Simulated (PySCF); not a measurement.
## Telling isomers of C3H6O3 apart by NMR

PySCF 2.14.0 with density-fitted response routines calculation with couplings computed with B3LYP/pcJ-1 (spin–dipole term left out of most H,H and C,H couplings), shieldings: GIAO PBE0/pcSseg-1 and geometry: PBE0-D3(BJ)/def2-SVP; in vacuum, one conformer, fast rotation and ring inversion assumed for equivalent nuclei, no relativistic terms.

Chemical shifts δ = σref − σ; ¹H (31.27 ppm), ¹³C (184.41 ppm) vs TMS, all at this level. Multiplet labels drop J under 1 Hz and among equivalent protons, and merge close values. Unscaled 3J(H,H) run several per cent high. Acid and N–H amide carbonyl carbons lie up to 10 ppm further downfield in solution (hydrogen bonding). Shifts are as computed. Against solution values, carbons near 30 ppm lie about +2 ppm off and those near 130 ppm about +5 ppm. Of 1211 compounds with measured shifts, 218 miss one by over three times the rms of a fit or turn the order of signals round; such compounds aren't used in these exercises. OH and NH positions are gas-phase values without hydrogen bonding to other molecules.

(1) Tabulate the signals of `COC(=O)OC`, `C1OCOCO1`, `COCC(=O)O` and their relative energies.

(2) What is the quickest way to tell C1OCOCO1 from COCC(=O)O?

(3) What is the quickest way to tell COC(=O)OC from COCC(=O)O?

(4) What is the quickest way to tell COC(=O)OC from C1OCOCO1?

Answers

(1) 
```json
{"SMILES": "COC(=O)OC", "carbon types": "1×C 2×CH3", "δC": "162.0, 54.2", "δH": "3.62 (s, 6H)", "E rel. (kcal/mol)": "0.0"}
{"SMILES": "C1OCOCO1", "carbon types": "3×CH2", "δC": "94.1", "δH": "4.88 (s, 6H)", "E rel. (kcal/mol)": "24.7"}
{"SMILES": "COCC(=O)O", "carbon types": "1×C 1×CH2 1×CH3", "δC": "174.6, 67.8, 58.4", "δH": "5.55 (br s, 1H), 3.88 (s, 2H), 3.44 (s, 3H)", "E rel. (kcal/mol)": "7.4"}
```

Energies are electronic energies at PBE0/pcSseg-1 on these geometries, without zero-point or thermal terms, each for the one conformer computed, which needn't be the lowest.

(2) Count the carbon signals: 1 against 3. The first has an sp3 carbon bearing two oxygens (CH2) at 94.1 ppm, the second a carboxylic acid carbon (C) at 174.6 ppm. In the proton spectra the most deshielded non-exchanging signals are 4.88 (s, 6H) and 3.88 (s, 2H).

(3) Count the carbon signals: 2 against 3. The first has a carbonate carbon (C) at 162.0 ppm, the second an sp3 CH2 bonded to O, α to a carbonyl at 67.8 ppm. Their most deshielded carbons lie at 162.0 and 174.6 ppm.

(4) Count the carbon signals: 2 against 1. The first has a carbonate carbon (C) at 162.0 ppm, the second an sp3 carbon bearing two oxygens (CH2) at 94.1 ppm. In the proton spectra the most deshielded non-exchanging signals are 3.62 (s, 6H) and 4.88 (s, 6H).

Wall-clock times with 12 atoms in the input: PBE0/pcSseg-1 NMR shielding (3 runs), 9.4 to 18 s each; B3LYP/pcJ-1 indirect spin-spin coupling (3 runs), 20 to 32 s each. They ran on one thread of Intel Xeon Platinum 8488C (where recorded). The times give a sense of scale, and aren't a controlled comparison. Some hosts were shared, so the times are rough.
